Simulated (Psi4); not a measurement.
# [AlH4]− (SMILES [AlH4-]): N12-SX/DZP (Cartesian functions)

Aim: the energy difference between two shapes of [AlH4]− at N12-SX/DZP (Cartesian functions), from 2 runs. 

The calculation is run with Psi4 1.11.

7 further runs of the same task are left out: 2 that didn't finish, 5 set aside as unsound or not needed.

## (1) Starting point

[AlH4]−: 5 atoms, total charge -1, spin state singlet. SMILES: `[AlH4-]`. Geometry: a GFN2-xTB relaxation, a rough one for these elements and not checked as a minimum.

Bond lengths: Al1–H2 1.628 Å, Al1–H3 1.628 Å, Al1–H4 1.628 Å, Al1–H5 1.627 Å. Angles: H2–Al1–H3 109.4°, H2–Al1–H4 109.5°, H2–Al1–H5 109.4°, H3–Al1–H4 109.5°, H3–Al1–H5 109.4°, H4–Al1–H5 109.6°.

## (2) The charge distribution at N12-SX/DZP (Cartesian functions)

alh4.inp

```
memory 1.6 GB

molecule m {
  -1 1
  Al    -0.000020     0.000060    -0.001080
  H      1.443510    -0.504270     0.556410
  H     -1.182970    -0.604500     0.939130
  H     -0.203840    -0.517130    -1.530710
  H     -0.056670     1.625850     0.036250
}

set basis DZP
set scf_type pk

e_tot, wfn = energy('n12-sx', return_wfn=True)
oeprop(wfn, 'ESP_AT_NUCLEI', 'DIPOLE', 'MAYER_INDICES', 'MULLIKEN_CHARGES', 'NO_OCCUPATIONS', title='N12-SX')
print_variables()
```

Run with:

```
$ psi4 -i alh4.inp -o alh4.out -n 1
```

alh4.out:

```text
Psi4 1.11 release

   => Loading Basis Set <=

    Name: DZP
    Role: ORBITAL
    Keyword: BASIS

         ---------------------------------------------------------
                                   SCF
                              RKS Reference
                        1 Threads,   1525 MiB Core
         ---------------------------------------------------------

  ==> Geometry <==

    Molecular point group: c1
    Full point group: C1

    Geometry (in Angstrom), charge = -1, multiplicity = 1:

       Center              X                  Y                   Z               Mass
    ------------   -----------------  -----------------  -----------------  -----------------
         AL          -0.000003574673     0.000009424138    -0.000175483942    26.981538530000
         H            1.443526425327    -0.504320575862     0.557314516058     1.007825032230
         H           -1.182953574673    -0.604550575862     0.940034516058     1.007825032230
         H           -0.203823574673    -0.517180575862    -1.529805483942     1.007825032230
         H           -0.056653574673     1.625799424138     0.037154516058     1.007825032230

  Running in c1 symmetry.

  Rotational constants: A =      2.37020  B =      2.36768  C =      2.36687 [cm^-1]
  Rotational constants: A =  71056.81691  B =  70981.25435  C =  70956.97818 [MHz]
  Nuclear repulsion =   18.102884358391940

  Charge       = -1
  Multiplicity = 1
  Electrons    = 18
  Nalpha       = 9
  Nbeta        = 9

  ==> Algorithm <==

  SCF Algorithm Type is PK.
  DIIS enabled.
  MOM disabled.
  Fractional occupation disabled.
  Guess Type is SAD.
  Energy threshold   = 1.00e-06
  Density threshold  = 1.00e-06
  Integral threshold = 1.00e-12

  ==> Primary Basis <==

  Basis Set: DZP
    Blend: DZP
    Number of shells: 23
    Number of basis functions: 44
    Number of Cartesian functions: 44
    Spherical Harmonics?: false
    Max angular momentum: 2

  ==> DFT Potential <==

   => LibXC <=

    Version 7.1.2

   => Composite Functional: N12-SX <=

   N12-SX Hybrid nonseparable GGA Exchange-Correlation Functional

    Deriv               =              1
    GGA                 =           TRUE
    Meta                =          FALSE

    Exchange Hybrid     =           TRUE
    MP2 Hybrid          =          FALSE

   => Exchange Functionals <=

    1.0000   XC_HYB_GGA_X_N12_SX [omega = 0.1100]

   => Exact (HF) Exchange <=

    -0.2500            HF,LR [omega = 0.1100]
    0.2500               HF

   => Correlation Functionals <=

    1.0000   XC_GGA_C_N12_SX

   => LibXC Density Thresholds  <==

    XC_GGA_C_N12_SX:  1.00E-14
    XC_HYB_GGA_X_N12_SX:  1.00E-14

   => Molecular Quadrature <=

    Radial Scheme          =       TREUTLER
    Pruning Scheme         =           NONE
    Nuclear Scheme         =       TREUTLER

    Blocking Scheme        =         OCTREE
    BS radius alpha        =              1
    Pruning alpha          =              1
    Radial Points          =             75
    Spherical Points       =            302
    Total Points           =         109374
    Total Blocks           =            886
    Max Points             =            255
    Max Functions          =             44
    Weights Tolerance      =       1.00E-15

  ==> Integral Setup <==

  Using in-core PK algorithm.
   Calculation information:
      Number of atoms:                   5
      Number of AO shells:              23
      Number of primitives:             41
      Number of atomic orbitals:        44
      Number of basis functions:        44

      Integral cutoff                 1.00e-12
      Number of threads:                 1

  Performing in-core PK
  Using 1471635 doubles for integral storage.
  We computed 38226 shell quartets total.
  Whereas there are 38226 unique shell quartets.

  Computing range-separated integrals for PK
  We computed 38226 wK shell quartets total.
  Whereas there are 38226 wK unique shell quartets.

  ==> DiskJK: Disk-Based J/K Matrices <==

    J tasked:                  Yes
    K tasked:                  Yes
    wK tasked:                 Yes
    Omega:               1.100E-01
    Memory [MiB]:             1020
    Schwarz Cutoff:          1E-12

  Cached 100.0% of DFT collocation blocks in 0.121 [GiB].

  Minimum eigenvalue in the overlap matrix is 5.1937925695E-03.
  Reciprocal condition number of the overlap matrix is 1.0546329385E-03.
    Using symmetric orthogonalization.

  ==> Pre-Iterations <==

  SCF Guess: Superposition of Atomic Densities via on-the-fly atomic UHF (no occupation information).

   -------------------------
    Irrep   Nso     Nmo
   -------------------------
     A         44      44
   -------------------------
    Total      44      44
   -------------------------

  ==> Iterations <==

                        Total Energy        Delta E     RMS |[F,P]|

   @RKS iter SAD:  -244.22294994346271   -2.44223e+02   0.00000e+00
   @RKS iter   1:  -244.73607818766092   -5.13128e-01   8.48540e-03 ADIIS/DIIS
   @RKS iter   2:  -244.78242767464576   -4.63495e-02   5.97558e-03 ADIIS/DIIS
   @RKS iter   3:  -244.80077277808996   -1.83451e-02   4.91551e-04 ADIIS/DIIS
   @RKS iter   4:  -244.80088459433804   -1.11816e-04   4.26853e-05 DIIS
   @RKS iter   5:  -244.80088724223629   -2.64790e-06   6.89348e-06 DIIS
   @RKS iter   6:  -244.80088731268879   -7.04525e-08   1.12632e-07 DIIS
  Energy and wave function converged.

  ==> Post-Iterations <==

   Electrons on quadrature grid:
      Ntotal   =   17.9999999361 ; deviation = -6.391e-08

    Orbital Energies [Eh]
    ---------------------

    Doubly Occupied:

       1A    -55.918887     2A     -3.784200     3A     -2.393243
       4A     -2.393240     5A     -2.393235     6A     -0.182449
       7A     -0.053340     8A     -0.053167     9A     -0.053069

    Virtual:

      10A      0.272043    11A      0.272150    12A      0.272348
      13A      0.384597    14A      0.419647    15A      0.597528
      16A      0.597573    17A      0.597588    18A      0.692474
      19A      0.692485    20A      0.853877    21A      0.853918
      22A      0.853965    23A      1.284657    24A      1.329010
      25A      1.329450    26A      1.329487    27A      2.047834
      28A      2.047870    29A      2.047930    30A      2.079685
      31A      2.209888    32A      2.210104    33A      2.210731
      34A      2.277977    35A      2.278059    36A      2.477367
      37A      2.715087    38A      2.715099    39A      2.715376
      40A      5.136943    41A      5.137192    42A      5.137548
      43A      7.713912    44A    125.242883

    Final Occupation by Irrep:
              A
    DOCC [     9 ]
    NA   [     9 ]
    NB   [     9 ]

  @RKS Final Energy:  -244.80088731268879

   => Energetics <=

    Nuclear Repulsion Energy =             18.1028843583919397
    One-Electron Energy =                -380.0315194260280123
    Two-Electron Energy =                 132.7906509014212304
    DFT Exchange-Correlation Energy =     -15.6629031464739299
    Empirical Dispersion Energy =           0.0000000000000000
    VV10 Nonlocal Energy =                  0.0000000000000000
    Total Energy =                       -244.8008873126887863

Computation Completed

Properties will be evaluated at   0.000000,   0.000000,   0.000000 [a0]

Properties computed using the SCF density matrix

 Multipole Moments:

 ------------------------------------------------------------------------------------
     Multipole            Electronic (a.u.)      Nuclear  (a.u.)        Total (a.u.)
 ------------------------------------------------------------------------------------

 L = 1.  Multiply by 2.5417464519 to convert [e a0] to [Debye]
 Dipole X            :         -0.0001816            0.0000930           -0.0000886
 Dipole Y            :          0.0005324           -0.0002453            0.0002871
 Dipole Z            :         -0.0080609            0.0045670           -0.0034939
 Magnitude           :                                                    0.0035068

 ------------------------------------------------------------------------------------

	total time  =          1 seconds =       0.02 minutes

Properties will be evaluated at   0.000000,   0.000000,   0.000000 [a0]

Properties computed using the N12-SX density matrix

 Electrostatic potentials at the nuclear coordinates:
 ---------------------------------------------
   Center     Electrostatic Potential (a.u.)
 ---------------------------------------------
    1 AL           -44.787353237257
    2  H            -1.395606038739
    3  H            -1.395642882595
    4  H            -1.395387258213
    5  H            -1.395566097770
 ---------------------------------------------

 Multipole Moments:

 ------------------------------------------------------------------------------------
     Multipole            Electronic (a.u.)      Nuclear  (a.u.)        Total (a.u.)
 ------------------------------------------------------------------------------------

 L = 1.  Multiply by 2.5417464519 to convert [e a0] to [Debye]
 Dipole X            :         -0.0001816            0.0000930           -0.0000886
 Dipole Y            :          0.0005324           -0.0002453            0.0002871
 Dipole Z            :         -0.0080609            0.0045670           -0.0034939
 Magnitude           :                                                    0.0035068

 ------------------------------------------------------------------------------------
  Mulliken Charges: (a.u.)
   Center  Symbol    Alpha    Beta     Spin     Total
       1    AL     6.53254  6.53254  0.00000 -0.06508
       2     H     0.61686  0.61686  0.00000 -0.23373
       3     H     0.61686  0.61686  0.00000 -0.23372
       4     H     0.61688  0.61688  0.00000 -0.23377
       5     H     0.61685  0.61685  0.00000 -0.23370

   Total alpha =  9.00000, Total beta =  9.00000, Total charge = -1.00000

  Mayer Bond Indices:

  Irrep: 1 Size: 5 x 5

                 1                   2                   3                   4                   5

    1     0.00000000000000     0.91535551828840     0.91537390410403     0.91525422327488     0.91534299391749
    2     0.91535551828840     0.00000000000000     0.00685762634050     0.00691211528519     0.00687409756781
    3     0.91537390410403     0.00685762634050     0.00000000000000     0.00690369412242     0.00686663564668
    4     0.91525422327488     0.00691211528519     0.00690369412242     0.00000000000000     0.00692046838710
    5     0.91534299391749     0.00687409756781     0.00686663564668     0.00692046838710     0.00000000000000

  Atomic Valences:

 #  #
 Irrep: 1
      1:    3.661326639584799
      2:    0.935999357481902
      3:    0.936001860213631
      4:    0.935990501069591
      5:    0.936004195519076

  Natural Orbital Occupations:

  Total Occupations:
  HONO-2 :    7  A    2.000
  HONO-1 :    8  A    2.000
  HONO-0 :    9  A    2.000
  LUNO+0 :   10  A    0.000
  LUNO+1 :   11  A    0.000
  LUNO+2 :   12  A    0.000
  LUNO+3 :   13  A    0.000

  Variable Map:
  ----------------------------------------------------------------------------
  "CURRENT ENERGY"              =>    -244.800887312689
  "CURRENT REFERENCE ENERGY"    =>    -244.800887312689
  "DD SOLVATION ENERGY"         =>       0.000000000000
  "DFT FUNCTIONAL TOTAL ENERGY" =>    -244.800887312689
  "DFT TOTAL ENERGY"            =>    -244.800887312689
  "DFT VV10 ENERGY"             =>       0.000000000000
  "DFT XC ENERGY"               =>     -15.662903146474
  "ESP AT CENTER 1"             =>     -44.787353237257
  "ESP AT CENTER 2"             =>      -1.395606038739
  "ESP AT CENTER 3"             =>      -1.395642882595
  "ESP AT CENTER 4"             =>      -1.395387258213
  "ESP AT CENTER 5"             =>      -1.395566097770
  "GRID ELECTRONS ALPHA"        =>       8.999999968043
  "GRID ELECTRONS BETA"         =>       8.999999968043
  "GRID ELECTRONS TOTAL"        =>      17.999999936086
  "NUCLEAR REPULSION ENERGY"    =>      18.102884358392
  "ONE-ELECTRON ENERGY"         =>    -380.031519426028
  "PCM POLARIZATION ENERGY"     =>       0.000000000000
  "PE ENERGY"                   =>       0.000000000000
  "SCF ITERATION ENERGY"        =>    -244.800887312689
  "SCF ITERATIONS"              =>       6.000000000000
  "SCF TOTAL ENERGY"            =>    -244.800887312689
  "TWO-ELECTRON ENERGY"         =>     132.790650901421
  "XC GRID RADIAL POINTS"       =>      75.000000000000
  "XC GRID SPHERICAL POINTS"    =>     302.000000000000
  "XC GRID TOTAL POINTS"        =>  109374.000000000000

  Array Variable Map:
  ----------------------------------------------------------------------------
  "CURRENT DIPOLE"              =>      -0.000088612467 ... -0.003493862526 1 by 3
  "N12-SX DIPOLE"               =>      -0.000088612467 ... -0.003493862526 1 by 3
  "SCF DIPOLE"                  =>      -0.000088612467 ... -0.003493862526 1 by 3
  "SCF TOTAL ENERGIES"          =>    -244.222949943463 ... -244.800887312689 1 by 7

    Psi4 run time: 0:00:01.42
```

Run time: 2.2 s. Hardware: 1 thread of INTEL XEON PLATINUM 8581C at 2.30GHz (Emerald Rapids), shared host; peak memory 0.33 GiB.

Atomic charges (e):

| atom | Mulliken |
| --- | --- |
| Al1 | -0.065 |
| H2 | -0.234 |
| H3 | -0.234 |
| H4 | -0.234 |
| H5 | -0.234 |

(Part 1 of 2 ends here.)
